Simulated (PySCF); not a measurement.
F$_{4}$Si, triplet, at the geometry of the source list (a higher spin typed on purpose: for a closed-shell molecule this is an excited state); PySCF with MP2/6-31G.

Here is a job for PySCF.
```python
from pyscf import gto, scf, mp

mol = gto.Mole()
mol.atom = '''
    F     1.53530000   -0.16180000    0.26350000
    Si    0.00000000   -0.00000000    0.00000000
    F    -0.31020000    1.48660000   -0.38270000
    F    -0.79490000   -0.38270000    1.29400000
    F    -0.43020000   -0.94220000   -1.17480000
'''
mol.basis = '6-31g'
mol.spin = 2
mol.verbose = 4
mol.build()

mf = scf.UHF(mol)
mf.kernel()

pt = mp.MP2(mf)
pt.kernel()
print('E(MP2) = %.10f' % pt.e_tot)
mf.analyze()
```

Write the output that PySCF gives for this input, abridged.


```
PySCF version 2.14.0

[INPUT] verbose = 4
[INPUT] num. atoms = 5
[INPUT] num. electrons = 50
[INPUT] charge = 0
[INPUT] spin (= nelec alpha-beta = 2S) = 2
[INPUT] symmetry False subgroup None
[INPUT] Mole.unit = angstrom
[INPUT] Symbol           X                Y                Z      unit          X                Y                Z       unit  Magmom
[INPUT]  1 F      1.535300000000  -0.161800000000   0.263500000000 AA    2.901296519045  -0.305757686955   0.497942833823 Bohr   0.0
[INPUT]  2 Si     0.000000000000   0.000000000000   0.000000000000 AA    0.000000000000   0.000000000000   0.000000000000 Bohr   0.0
[INPUT]  3 F     -0.310200000000   1.486600000000  -0.382700000000 AA   -0.586193043840   2.809266856778  -0.723198187871 Bohr   0.0
[INPUT]  4 F     -0.794900000000  -0.382700000000   1.294000000000 AA   -1.502143296417  -0.723198187871   2.445305605187 Bohr   0.0
[INPUT]  5 F     -0.430200000000  -0.942200000000  -1.174800000000 AA   -0.812960178788  -1.780499954565  -2.220050251139 Bohr   0.0

nuclear repulsion = 270.854422852515
number of shells = 27
number of NR pGTOs = 134
number of NR cGTOs = 49
basis = 6-31g
ecp = {}

******** <class 'pyscf.scf.uhf.UHF'> ********
method = UHF
initial guess = minao
damping factor = 0
level_shift factor = 0
DIIS = <class 'pyscf.scf.diis.CDIIS'>
diis_start_cycle = 1
diis_space = 8
diis_damp = 0
SCF conv_tol = 1e-09
SCF conv_tol_grad = None
SCF max_cycles = 50
direct_scf = True
direct_scf_tol = 1e-13
number electrons alpha = 26  beta = 24
Set gradient conv threshold to 3.16228e-05
init E= -687.252859801933

cycle= 1 E= -686.152370848846  delta_E=  1.1  |g|= 0.397  |ddm|= 2.91

cycle= 2 E= -686.217097907513  delta_E= -0.0647  |g|= 0.224  |ddm|= 0.739

cycle= 3 E= -686.234637418133  delta_E= -0.0175  |g|= 0.05  |ddm|= 0.222

cycle= 4 E= -686.238134437337  delta_E= -0.0035  |g|= 0.0267  |ddm|= 0.186

cycle= 5 E= -686.240819420369  delta_E= -0.00268  |g|= 0.0322  |ddm|= 0.141

cycle= 6 E= -686.241655749705  delta_E= -0.000836  |g|= 0.0326  |ddm|= 0.0316

cycle= 7 E= -686.239084152298  delta_E= 0.00257  |g|= 0.0198  |ddm|= 0.0978

cycle= 8 E= -686.238357908998  delta_E= 0.000726  |g|= 0.0149  |ddm|= 0.102

cycle= 9 E= -686.238873247879  delta_E= -0.000515  |g|= 0.0163  |ddm|= 0.0715

cycle= 10 E= -686.238309966221  delta_E= 0.000563  |g|= 0.0133  |ddm|= 0.0419

cycle= 11 E= -686.23793885219  delta_E= 0.000371  |g|= 0.00676  |ddm|= 0.0532

cycle= 12 E= -686.238093171196  delta_E= -0.000154  |g|= 0.00393  |ddm|= 0.0758

cycle= 13 E= -686.238132195452  delta_E= -3.9e-05  |g|= 0.00263  |ddm|= 0.0316

cycle= 14 E= -686.238163798524  delta_E= -3.16e-05  |g|= 0.002  |ddm|= 0.0218

cycle= 15 E= -686.238186793207  delta_E= -2.3e-05  |g|= 0.00188  |ddm|= 0.0117

cycle= 16 E= -686.238200332816  delta_E= -1.35e-05  |g|= 0.00153  |ddm|= 0.0068

cycle= 17 E= -686.238241772215  delta_E= -4.14e-05  |g|= 0.00134  |ddm|= 0.0188

cycle= 18 E= -686.238266396242  delta_E= -2.46e-05  |g|= 0.00115  |ddm|= 0.0163

cycle= 19 E= -686.238276174176  delta_E= -9.78e-06  |g|= 0.000934  |ddm|= 0.0092

cycle= 20 E= -686.238283706424  delta_E= -7.53e-06  |g|= 0.000678  |ddm|= 0.00865

cycle= 21 E= -686.238287351874  delta_E= -3.65e-06  |g|= 0.000664  |ddm|= 0.00452

cycle= 22 E= -686.238295209276  delta_E= -7.86e-06  |g|= 0.00056  |ddm|= 0.0122

cycle= 23 E= -686.238295910672  delta_E= -7.01e-07  |g|= 0.000586  |ddm|= 0.00142

cycle= 24 E= -686.238296293727  delta_E= -3.83e-07  |g|= 0.000559  |ddm|= 0.0013

cycle= 25 E= -686.238297180442  delta_E= -8.87e-07  |g|= 0.000373  |ddm|= 0.00374

cycle= 26 E= -686.238297448568  delta_E= -2.68e-07  |g|= 0.000357  |ddm|= 0.00231

cycle= 27 E= -686.238297634273  delta_E= -1.86e-07  |g|= 0.000192  |ddm|= 0.00223

cycle= 28 E= -686.238297739432  delta_E= -1.05e-07  |g|= 0.000119  |ddm|= 0.00142

cycle= 29 E= -686.238297937109  delta_E= -1.98e-07  |g|= 0.000103  |ddm|= 0.00179

cycle= 30 E= -686.238298048855  delta_E= -1.12e-07  |g|= 9.73e-05  |ddm|= 0.00185

cycle= 31 E= -686.238298048647  delta_E= 2.08e-10  |g|= 7.21e-05  |ddm|= 0.00074

cycle= 32 E= -686.238298051406  delta_E= -2.76e-09  |g|= 4.89e-05  |ddm|= 0.000447

cycle= 33 E= -686.238298051723  delta_E= -3.17e-10  |g|= 2.66e-05  |ddm|= 0.000258

Extra cycle  E= -686.238298053894  delta_E= -2.17e-09  |g|= 2.49e-05  |ddm|= 5.35e-05
converged SCF energy = -686.238298053894  <S^2> = 2.0383474  2S+1 = 3.0254569

******** <class 'pyscf.mp.ump2.UMP2'> ********
nocc = (np.int64(26), np.int64(24)), nmo = (49, 49)
E(UMP2) = -686.840746756124  E_corr = -0.602448702230042
E(SCS-UMP2) = -686.808741867654  E_corr = -0.570443813760362
E_corr(same-spin) = -0.175955341056563
E_corr(oppo-spin) = -0.426493361173479
E(MP2) = -686.8407467561
**** SCF Summaries ****
Total Energy =                        -686.238298053893686
Nuclear Repulsion Energy =             270.854422852514915
One-electron Energy =                -1493.677142974667731
Two-electron Energy =                  536.584422068259073
Two-electron Coulomb Energy =          597.294683749833553
DFT Exchange-Correlation Energy =      -60.710261681574480
**** MO energy ****
                             alpha | beta                alpha | beta
MO #1   energy= -69.0139385638935  | -69.0086730811181  occ= 1 | 1
MO #2   energy= -26.4492533401111  | -26.4169479733903  occ= 1 | 1
MO #3   energy= -26.4492349174341  | -26.416917341995   occ= 1 | 1
MO #4   energy= -26.449160107916   | -26.4168527383251  occ= 1 | 1
MO #5   energy= -26.3334290275523  | -26.3288283932932  occ= 1 | 1
MO #6   energy= -6.37573267436511  | -6.36435938424789  occ= 1 | 1
MO #7   energy= -4.47590896388518  | -4.47328398835848  occ= 1 | 1
MO #8   energy= -4.47590686440277  | -4.47328187318931  occ= 1 | 1
MO #9   energy= -4.47456593936267  | -4.46938716987382  occ= 1 | 1
MO #10  energy= -1.79407578572751  | -1.70149031438986  occ= 1 | 1
MO #11  energy= -1.76514970560473  | -1.65983997519757  occ= 1 | 1
MO #12  energy= -1.76508773459831  | -1.65979694491592  occ= 1 | 1
MO #13  energy= -1.6576991681971   | -1.63793225036361  occ= 1 | 1
MO #14  energy= -0.94247897691228  | -0.895736154905413 occ= 1 | 1
MO #15  energy= -0.87752079209281  | -0.809530937051238 occ= 1 | 1
MO #16  energy= -0.87750840707478  | -0.809490750920297 occ= 1 | 1
MO #17  energy= -0.838600719283069 | -0.808965047969108 occ= 1 | 1
MO #18  energy= -0.828434436542343 | -0.757405507005092 occ= 1 | 1
MO #19  energy= -0.828427553421062 | -0.757350880170559 occ= 1 | 1
MO #20  energy= -0.81566969145106  | -0.714287714368171 occ= 1 | 1
MO #21  energy= -0.792704004400406 | -0.693593577246121 occ= 1 | 1
MO #22  energy= -0.792651813040349 | -0.693582773260788 occ= 1 | 1
MO #23  energy= -0.743532065248965 | -0.575230037412003 occ= 1 | 1
MO #24  energy= -0.695460284300215 | -0.575199508999219 occ= 1 | 1
MO #25  energy= -0.695457047089281 | -0.314187626463436 occ= 1 | 0
MO #26  energy= -0.182744279235455 | 0.129107041374387  occ= 1 | 0
MO #27  energy= 0.162020984055745  | 0.216034850404021  occ= 0 | 0
MO #28  energy= 0.162023744767359  | 0.216935316195472  occ= 0 | 0
MO #29  energy= 0.16605476672142   | 0.216945353115561  occ= 0 | 0
MO #30  energy= 0.335427806437025  | 0.39790605606498   occ= 0 | 0
MO #31  energy= 0.422414212795964  | 0.455637759869653  occ= 0 | 0
MO #32  energy= 0.42241932649796   | 0.455642088296356  occ= 0 | 0
MO #33  energy= 0.436689127894185  | 0.475456299870625  occ= 0 | 0
MO #34  energy= 1.26087079714935   | 1.31599995436659   occ= 0 | 0

To work with the spin densities directly, `use mulliken_meta_spin()` only printing them here.

 ** Mulliken spin pop alpha/beta on meta-lowdin orthogonal AOs **
 ** Mulliken Spin Density (per AO)  **
spin_pop of  0 F 1s       -0.00000
spin_pop of  0 F 2s        0.02996
spin_pop of  0 F 3s        0.00069
spin_pop of  0 F 2px       0.05842
spin_pop of  0 F 2py       0.01666
spin_pop of  0 F 2pz       0.34468
spin_pop of  0 F 3px       0.00120
spin_pop of  0 F 3py      -0.00031
spin_pop of  0 F 3pz      -0.00199
spin_pop of  1 Si 1s        0.00000
spin_pop of  1 Si 2s        0.00013
spin_pop of  1 Si 3s        0.63052
spin_pop of  1 Si 4s        0.06709
spin_pop of  1 Si 2px      -0.00000
spin_pop of  1 Si 2py       0.00000
spin_pop of  1 Si 2pz      -0.00000
spin_pop of  1 Si 3px      -0.05119
spin_pop of  1 Si 3py       0.02480
spin_pop of  1 Si 3pz      -0.04942
spin_pop of  1 Si 4px      -0.00162
spin_pop of  1 Si 4py      -0.00053
spin_pop of  1 Si 4pz      -0.00159
spin_pop of  2 F 1s       -0.00000
spin_pop of  2 F 2s        0.00899
spin_pop of  2 F 3s        0.00005
spin_pop of  2 F 2px      -0.00572
spin_pop of  2 F 2py       0.03559
spin_pop of  2 F 2pz      -0.00473
spin_pop of  2 F 3px      -0.00029
spin_pop of  2 F 3py       0.00043
spin_pop of  2 F 3pz      -0.00027
spin_pop of  3 F 1s       -0.00000
spin_pop of  3 F 2s        0.02995
spin_pop of  3 F 3s        0.00069
spin_pop of  3 F 2px       0.23359
spin_pop of  3 F 2py       0.03425
spin_pop of  3 F 2pz       0.15193
spin_pop of  3 F 3px      -0.00090
spin_pop of  3 F 3py      -0.00038
spin_pop of  3 F 3pz       0.00017
spin_pop of  4 F 1s       -0.00000
spin_pop of  4 F 2s        0.02995
spin_pop of  4 F 3s        0.00069
spin_pop of  4 F 2px       0.31081
spin_pop of  4 F 2py       0.01469
spin_pop of  4 F 2pz       0.09413
spin_pop of  4 F 3px      -0.00168
spin_pop of  4 F 3py       0.00012
spin_pop of  4 F 3pz       0.00045
 ** Mulliken Spin Density (per atom)  **
spin density of  0 F =      0.44930
spin density of  1 Si =      0.61819
spin density of  2 F =      0.03405
spin density of  3 F =      0.44930
spin density of  4 F =      0.44916
 ** Mulliken pop alpha/beta on meta-lowdin orthogonal AOs **
 ** Mulliken pop       alpha | beta **
In total            26.00000 | 24.00000
 ** Mulliken atomic charges   ( Nelec_alpha | Nelec_beta ) **
charge of  0F =     -0.27518  (     4.86224      4.41294 )
charge of  1Si =      1.33214  (     6.64302      6.02484 )
charge of  2F =     -0.50647  (     4.77026      4.73621 )
charge of  3F =     -0.27518  (     4.86224      4.41294 )
charge of  4F =     -0.27531  (     4.86223      4.41308 )
Dipole moment(X, Y, Z, Debye):  0.09005, -0.42997,  0.11164
```
